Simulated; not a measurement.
Input:

Input:
```yaml
crystal:
  periodic: [false, false, false]
  atoms:
    - {symbol: O, position_ang: [0.02204159, 1.10436371, -0.00118827]}
    - {symbol: H, position_ang: [-0.92327012, 1.31460394, 0.01604549]}
    - {symbol: Cl, position_ang: [0.04393750, -0.59703021, -0.00038467]}
basis:
  gaussian:
    orbitals: def2-TZVP
hamiltonian:
  xc: {name: HF}
relax: {f_tol: 0.003, max_steps: 100}
```

Q: What final total energy does it print?

A: -534.91655 Eh (HF/def2-TZVP). The basis has 74 functions.
